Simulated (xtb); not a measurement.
xtb input (GFN1-xTB):

```bash
xtb mol.xyz --gfn 1 --sp --chrg 0 --uhf 1
```
mol.xyz:
```
9

C     -0.01045730     1.16494198     0.28083334
C      0.00335542    -1.08563455     0.35835550
C      0.78119601     0.05343446    -0.22140404
C     -0.77709543     0.04331744    -0.23746258
H     -0.01266110     2.16400671    -0.13473259
H     -0.00706515    -1.19627589     1.43925234
H      0.01509168    -2.02148969    -0.19091273
H      1.43058472     0.00791586    -1.08314434
H     -1.40794231    -0.01051293    -1.11239601
```

End of the output:

```
         :::::::::::::::::::::::::::::::::::::::::::::::::::::
         ::                     SUMMARY                     ::
         :::::::::::::::::::::::::::::::::::::::::::::::::::::
         :: total energy             -10.988133658056 Eh    ::
         :: gradient norm              0.012017267939 Eh/a0 ::
         :: HOMO-LUMO gap              3.771013982501 eV    ::
         ::.................................................::
         :: SCC energy               -11.156721129625 Eh    ::
         :: -> electrostatic           0.001714463190 Eh    ::
         :: repulsion energy           0.170787388225 Eh    ::
         :: dispersion energy         -0.002199916656 Eh    ::
         :: halogen bond corr.         0.000000000000 Eh    ::
         :: add. restraining           0.000000000000 Eh    ::
         :: total charge              -0.000000000000 e     ::
         :::::::::::::::::::::::::::::::::::::::::::::::::::::

           -------------------------------------------------
          |                Property Printout                |
           -------------------------------------------------

    * Orbital Energies and Occupations

         #    Occupation            Energy/Eh            Energy/eV
      -------------------------------------------------------------
         1        2.0000           -0.6831230             -18.5887
         2        2.0000           -0.6275643             -17.0769
         3        2.0000           -0.6000706             -16.3288
         4        2.0000           -0.5880444             -16.0015
         5        2.0000           -0.5636179             -15.3368
         6        2.0000           -0.5276751             -14.3588
         7        2.0000           -0.4924844             -13.4012
         8        2.0000           -0.4798916             -13.0585
         9        2.0000           -0.4704321             -12.8011
        10        2.0000           -0.4456967             -12.1280
        11        1.0000           -0.3213009              -8.7430 (HOMO)
        12                         -0.1827187              -4.9720 (LUMO)
        13                         -0.1167092              -3.1758
        14                         -0.0965075              -2.6261
        15                         -0.0963146              -2.6209
        16                         -0.0733725              -1.9966
        17                         -0.0639416              -1.7399
Note: The following floating-point exceptions are signalling: IEEE_DENORMAL
normal termination of xtb
        18                          0.0254743               0.6932
        19                          0.1667539               4.5376
        20                          0.1768112               4.8113
        21                          0.2389712               6.5027
        22                          0.2538587               6.9078
       ...                                ...                  ...
        26                          0.5371787              14.6174
      -------------------------------------------------------------
                  HL-Gap            0.1385822 Eh            3.7710 eV
             Fermi-level           -0.3177543 Eh           -8.6465 eV

  Mulliken/CM5 charges         n(s)   n(p)   n(d)
     1C    -0.13537 -0.19022   1.133  3.003  0.000
     2C    -0.02927 -0.13074   1.018  3.011  0.000
     3C     0.00263 -0.05692   1.065  2.932  0.000
     4C     0.00263 -0.05692   1.065  2.932  0.000
     5H     0.02994  0.08421   0.970  0.000  0.000
     6H     0.03380  0.08883   0.966  0.000  0.000
     7H     0.02780  0.08234   0.972  0.000  0.000
     8H     0.03392  0.08971   0.966  0.000  0.000
     9H     0.03392  0.08971   0.966  0.000  0.000

Wiberg/Mayer (AO) data.
largest (>0.10) Wiberg bond orders for each atom

 ---------------------------------------------------------------------------
     #   Z sym  total        # sym  WBO       # sym  WBO       # sym  WBO
 ---------------------------------------------------------------------------
     1   6 C    3.398 --     4 C    1.166     3 C    1.166     5 H    0.989
     2   6 C    3.972 --     3 C    0.987     4 C    0.987     7 H    0.981
                             6 H    0.974
     3   6 C    3.864 --     1 C    1.166     2 C    0.987     8 H    0.972
                             4 C    0.718
     4   6 C    3.864 --     1 C    1.166     2 C    0.987     9 H    0.972
                             3 C    0.718
     5   1 H    1.012 --     1 C    0.989
     6   1 H    1.020 --     2 C    0.974
     7   1 H    1.006 --     2 C    0.981
     8   1 H    1.004 --     3 C    0.972
     9   1 H    1.004 --     4 C    0.972
 ---------------------------------------------------------------------------

Topologies differ in total number of bonds
Writing topology from bond orders to xtbtopo.mol

 dipole moment from electron density (au)
     X       Y       Z
   0.0105  -0.4174  -0.7538  total (Debye):    2.190

           -------------------------------------------------
          | TOTAL ENERGY              -10.988133658056 Eh   |
          | GRADIENT NORM               0.012017267939 Eh/α |
          | HOMO-LUMO GAP               3.771013982501 eV   |
           -------------------------------------------------

------------------------------------------------------------------------
------------------------------------------------------------------------
 total:
 SCF:
```
